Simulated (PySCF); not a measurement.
# Two attempts at CH2N (SMILES C=[N])

Wanted: energy and gradient of CH2N, UHF/cc-pVTZ (density fitting, Cartesian functions).

The calculation is run with PySCF 2.14.0.

**1. The structure to begin with**

CH2N has 4 atoms, charge 0, and is taken as a doublet. SMILES: `C=[N]`. The coordinates come from a GFN2-xTB relaxation.

Bond lengths: C1–N2 1.214 Å, C1–H3 1.097 Å, C1–H4 1.097 Å. Angles: N2–C1–H3 123.9°, N2–C1–H4 123.9°, H3–C1–H4 112.2°.

**2. The input as first written**

run.py

```python
# C=[N]
from pyscf import gto, scf
from pyscf import df

mol = gto.M(
    atom='''
C      0.005121     0.003609    -0.000113
N      1.376325     1.113257     1.465898
H     -1.634689     0.867044    -0.929802
H      0.253261    -1.983910    -0.535983
''',
    unit='bohr',
    spin=1,
    verbose=3,
    basis='cc-pcvdz',
    max_memory=1860,
    symmetry=True,
)

hf = scf.UHF(mol)
hf = hf.density_fit(auxbasis=df.aug_etb(mol, beta=2.0))
hf.max_cycle = 100
hf.kernel()

e_final = hf.e_tot
print('Final energy', e_final)
grad = hf.nuc_grad_method().kernel()
hf.analyze()
```

Launch:

```console
OMP_NUM_THREADS=1 python run.py
```

The log of the run:

```text
pyscf.lib.exceptions.BasisNotFoundError: Basis set not found for H in cc-pcvdz
```

It took 0.71 s on 1 thread of Arm Neoverse V2, shared host; peak memory 0.1 GiB.

**3. What went wrong**

The input was rejected.

The telling line is `pyscf.lib.exceptions.BasisNotFoundError: Basis set not found for H in cc-pcvdz`. The cause is that the program or basis doesn't cover what is asked for. To mend it: basis set cc-pVTZ in place of cc-pCVDZ.

**4. The mended input**

input.py

```python
from pyscf import gto
from pyscf import df

mol = gto.M(
    atom='''
C      0.005121     0.003609    -0.000113
N      1.376325     1.113257     1.465898
H     -1.634689     0.867044    -0.929802
H      0.253261    -1.983910    -0.535983
''',
    verbose=3,
    unit='bohr',
    basis='cc-pvtz',
    spin=1,
    symmetry=True,
    max_memory=1860,
    charge=0,
    cart=True,
)

hf = mol.UHF()
hf = hf.density_fit(auxbasis=df.aug_etb(mol, beta=2.0))
hf.max_cycle = 100
hf.kernel()

e_tot = hf.e_tot
print(f'total energy: {e_tot:.8f} hartree')
grad = hf.nuc_grad_method().kernel()
dip = hf.dip_moment()
pop, q = hf.mulliken_pop()
```

Launch:

```console
OMP_NUM_THREADS=1 python input.py
```

The log of the run:

```text
converged SCF energy = -93.4642374103538  <S^2> = 0.88739998  2S+1 = 2.1329791
total energy: -93.46423741 hartree
--------------- DFUHF gradients ---------------
         x                y                z
0 C     0.0385239083     0.0310892922     0.0400431412
1 N    -0.0253201487    -0.0204900731    -0.0267650543
2 H    -0.0074670789    -0.0040170975    -0.0068284126
3 H    -0.0057366807    -0.0065821216    -0.0064496743
----------------------------------------------
Dipole moment(X, Y, Z, Debye): -1.49006, -1.20453, -1.58433
 ** Mulliken pop       alpha | beta **
pop of  0  C 1s        0.97788 | 0.97763
pop of  0  C 2s        0.38478 | 0.42088
pop of  0  C 3s        0.08583 | 0.09367
pop of  0  C 4s        0.13419 | 0.17657
pop of  0  C 2px       0.11862 | 0.16256
pop of  0  C 2py       0.13356 | 0.16249
pop of  0  C 2pz       0.10303 | 0.16122
pop of  0  C 3px       0.16743 | 0.25821
pop of  0  C 3py       0.19698 | 0.26212
pop of  0  C 3pz       0.14250 | 0.25829
pop of  0  C 4px       0.05397 | 0.11173
pop of  0  C 4py       0.05504 | 0.10333
pop of  0  C 4pz       0.05507 | 0.12374
pop of  0  C 3dxx      0.00678 | 0.00468
pop of  0  C 3dxy      0.00336 | 0.00240
pop of  0  C 3dxz      0.00446 | 0.00206
pop of  0  C 3dyy      0.01002 | 0.00573
pop of  0  C 3dyz      0.00401 | 0.00160
pop of  0  C 3dzz      0.00287 | 0.00362
pop of  0  C 4dxx      0.01256 | 0.00714
pop of  0  C 4dxy      0.00666 | 0.00328
pop of  0  C 4dxz      0.00747 | 0.00226
pop of  0  C 4dyy      0.01968 | 0.01051
pop of  0  C 4dyz      0.00753 | 0.00148
pop of  0  C 4dzz      0.00523 | 0.00513
pop of  0  C 4fxxx     0.00799 | 0.00766
pop of  0  C 4fxxy     0.00383 | 0.00400
[... 61 lines of this table left out ...]
pop of  3  H 2px       0.00036 | 0.00051
pop of  3  H 2py       0.00316 | 0.00360
pop of  3  H 2pz       0.00044 | 0.00078
pop of  3  H 3px       0.00213 | 0.00326
pop of  3  H 3py      -0.00024 | 0.00264
pop of  3  H 3pz       0.00135 | 0.00349
pop of  3  H 3dxx     -0.00113 | -0.00111
pop of  3  H 3dxy      0.00026 | 0.00034
pop of  3  H 3dxz      0.00003 | 0.00004
pop of  3  H 3dyy      0.00295 | 0.00299
pop of  3  H 3dyz      0.00021 | 0.00033
pop of  3  H 3dzz     -0.00080 | -0.00062
In total             8.00000 | 7.00000
 ** Mulliken atomic charges   ( Nelec_alpha | Nelec_beta ) **
charge of  0C =     -0.10614  (     2.74482      3.36133 )
charge of  1N =     -0.11768  (     4.22729      2.89040 )
charge of  2H =      0.11193  (     0.51393      0.37414 )
charge of  3H =      0.11190  (     0.51397      0.37413 )
```

It took 3.3 s on 1 thread of Arm Neoverse V2, shared host; peak memory 0.21 GiB.

**5. Outcome**

At UHF/cc-pVTZ (density fitting, Cartesian functions):

| quantity | value |
| --- | --- |
| total energy | -93.46424 Eh |
| dipole moment | 2.49 D |
| HOMO energy (highest over α and β) | -12.11 eV |
| LUMO energy (lowest over α and β) | 3.08 eV |
| ⟨S²⟩ | 0.887 |
| largest force on an atom | 3.274 eV/Å |

⟨S²⟩ is 0.89 where a pure doublet has 0.75: the reference is spin-contaminated. The largest force is 3.27 eV/Å: the shape isn't a stationary point for this species at this level.
